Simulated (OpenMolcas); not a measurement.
# One shape, several levels: singlet CH+

Wanted: a comparison of 6 runs (HF/6-31G*, M06-2X/6-31G*, PBE/6-31G*, PBE0/6-31G*, SVWN5/6-31G*, CISD/6-31G*) of singlet CH+. 

The results are computed with OpenMolcas 26.06.

## (1) Starting point

The species is CH+ (2 atoms), meant as a singlet with charge +1. SMILES of the parent species: `[CH]`. The coordinates come from a PBE0-D4/def2-TZVP relaxation. That shape belongs to the parent species and isn't relaxed for this state.

Bond lengths: C1–H2 1.122 Å.

## (2) The energy at HF/6-31G(d) (spherical functions) (run 1)

The input, test.input:

```
&GATEWAY
 BasLib=$CurrDir
 Coord
 2
 angstrom
 C        0.000000       0.000000      -0.004060
 H        0.000000       0.000000       1.118400
 Basis=6-31Gs
 Group=NoSym

&SEWARD

&SCF
 Charge=1
 Thresholds=1e-10 1e-07 1e-07 1e-05
 PrOrbitals=1 1
```

The basis set 6-31G* is read from a file made from the Basis Set Exchange's data (not shown).

Run with:

```
$ export MOLCAS_MEM=1860
$ pymolcas test.input > test.log
```

Output:

```text
--- Start Module: gateway ---
[...]
--- Stop Module: gateway /rc=_RC_ALL_IS_WELL_ ---
--- Start Module: seward ---
[...]
      Basis functions           16
--- Stop Module: seward /rc=_RC_ALL_IS_WELL_ ---
--- Start Module: scf ---
[...]
       Convergence after  11 Iterations
[...]
::    Total SCF energy                                -37.8949515478
[...]
      Total spin, S                                     0.0000000000
[...]
      Total electronic charge=    6.000000
      Total            charge=    1.000000
[...]
      Dipole Moment (debye):
      Origin of the operator (angstrom)=    0.0000    0.0000    0.0829
                   X=  1.0862E-16               Y= -1.1422E-15               Z=  1.9673E+00           Total=  1.9673E+00
      Center of Charge (angstrom)
[...]
--- Stop Module: scf /rc=_RC_ALL_IS_WELL_ ---
[...]
```

Wall time 1.8 s (1 thread of Arm Neoverse V1, shared host); peak memory 0.37 GiB.

## (3) A single-point energy at M06-2X/6-31G(d) (spherical functions) (run 2)

The input, test.input:

```
* CH Kohn-Sham DFT

&GATEWAY
 BASLIB
 $CurrDir
 COORD
 2
 angstrom
 C        0.000000       0.000000      -0.004060
 H        0.000000       0.000000       1.118400
 BASIS
 6-31Gs
 GROUP
 NoSym

&SEWARD
 GRIDINPUT
 Grid=UltraFine
 End of Grid

&SCF
 CHARGE
 1
 KSDFT
 M062X
 THRESHOLDS
 1e-10 1e-07 1e-07 1e-05
 PRORBITALS
 1 1
```

The basis set 6-31G* is read from a file made from the Basis Set Exchange's data (not shown).

Run with:

```
$ export MOLCAS_MEM=1860
$ pymolcas test.input > test.log
```

Output:

```text
--- Start Module: gateway ---
[...]
--- Stop Module: gateway /rc=_RC_ALL_IS_WELL_ ---
--- Start Module: seward ---
[...]
      Basis functions           16
--- Stop Module: seward /rc=_RC_ALL_IS_WELL_ ---
--- Start Module: scf ---
[...]
       Convergence after  14 Iterations
[...]
::    Total KS-DFT energy                             -38.0666403075
[...]
      Total spin, S                                     0.0000000000
[...]
      Total electronic charge=    6.000000
      Total            charge=    1.000000
[...]
      Dipole Moment (debye):
      Origin of the operator (angstrom)=    0.0000    0.0000    0.0829
                   X=  3.8344E-16               Y= -5.5807E-16               Z=  1.8500E+00           Total=  1.8500E+00
      Center of Charge (angstrom)
[...]
--- Stop Module: scf /rc=_RC_ALL_IS_WELL_ ---
[...]
```

Run time: 3.9 s. Hardware: 1 thread of Arm Neoverse V1, shared host; peak memory 0.37 GiB.

Runs 3 to 5 aren't shown in full; the table further down has their settings and results.

## (4) A single-point energy at CISD/6-31G(d) (spherical functions) (run 6)

The input, test.inp:

```
* CH CISD
>>> EXPORT MOLCAS_PRINT=2

&gateway
  baslib=$CurrDir
  coord
  2
  angstrom
  C        0.000000       0.000000      -0.004060
  H        0.000000       0.000000       1.118400
  basis=6-31Gs
  group=NoSym

&seward

&scf
  charge=1
  thresholds=1e-10 1e-07 1e-07 1e-05
  prorbitals=1 1

&motra
  frozen=1

&guga
  electrons=4
  spin=1
  inactive=2
  active=0
  ciall=1

&cpf
  sdci
```

The basis set 6-31G* is read from a file made from the Basis Set Exchange's data (not shown).

Run with:

```
$ export MOLCAS_MEM=1860
$ pymolcas test.inp > test.log
```

Output:

```text
--- Start Module: gateway ---
[...]
--- Stop Module: gateway /rc=_RC_ALL_IS_WELL_ ---
[...]
      Basis functions           16
[...]
       Convergence after  11 Iterations
[...]
::    Total SCF energy                                -37.8949515478
[...]
      Total spin, S                                     0.0000000000
[...]
      *** WARNING: Default frozen orbitals is overwritten by user input.
      *** Default values:   1
[...]
--- Start Module: guga ---
[...]
--- Stop Module: guga /rc=_RC_ALL_IS_WELL_ ---
--- Start Module: cpf ---
[...]
      Active orbitals                            0       0
[...]
      Spin quantum number                      0.0
[...]
     FINAL CI ENERGY           -37.98701137
     FINAL CORRELATION ENERGY   -0.09205983  REFERENCE ENERGY     -37.89495155
[...]
     REL. CI ENERGY            -37.98701137
[...]
      Total electronic charge=    6.000000
      Total            charge=    1.000000
[...]
      Dipole Moment (debye):
      Origin of the operator (angstrom)=    0.0000    0.0000    0.0829
                   X= -2.7677E-16               Y= -6.7314E-16               Z=  1.7319E+00           Total=  1.7319E+00
      Quadrupole Moment (debye*angstrom):
[...]
--- Stop Module: cpf /rc=_RC_ALL_IS_WELL_ ---
[...]
```

Wall time 1.8 s (1 thread of Arm Neoverse V1, shared host); peak memory 0.37 GiB.

## (5) The series

| run | level | integration grid | frozen core orbitals | energy (Eh) | HOMO energy (eV) | LUMO energy (eV) | HOMO–LUMO gap (eV) | wall time |
| --- | --- | --- | --- | --- | --- | --- | --- | --- |
| 1 | HF/6-31G* (spherical functions) | – | – | -37.894952 | -23.79 | -8.92 | 14.87 | 1.8 s |
| 2 | M06-2X/6-31G* (spherical functions) | UltraFine | – | -38.066640 | -21.27 | -12.79 | 8.48 | 3.9 s |
| 3 | PBE/6-31G* (spherical functions) | UltraFine | – | -38.013374 | -18.28 | -16.11 | 2.17 | 3.3 s |
| 4 | PBE0/6-31G* (spherical functions) | UltraFine | – | -38.022345 | -19.85 | -14.45 | 5.40 | 3.3 s |
| 5 | SVWN5/6-31G* (spherical functions) | UltraFine | – | -37.672355 | -18.18 | -16.36 | 1.82 | 2.7 s |
| 6 | CISD/6-31G* (spherical functions) | – | 1 | -37.987011 | -23.79 | -8.92 | 14.87 | 1.8 s |

## (6) Outcome

| quantity | value |
| --- | --- |
| run 6: total energy | -37.98701 Eh |
| run 6: HOMO energy (Hartree–Fock orbitals) | -23.79 eV |
| run 6: LUMO energy (Hartree–Fock orbitals) | -8.92 eV |
| run 6: HOMO–LUMO gap (Hartree–Fock orbitals) | 14.87 eV |
| run 6: correlation energy (1 core orbital frozen) | -92.1 mEh |

In words: Over runs 1, 2, 3, 4, 5 the HOMO–LUMO gap runs from 1.82 eV (SVWN5/6-31G*) to 14.87 eV (HF/6-31G*). Exact exchange widens orbital gaps. Totals of different functionals can't be ranked against each other. All runs together took 17 s, the longest 3.9 s.
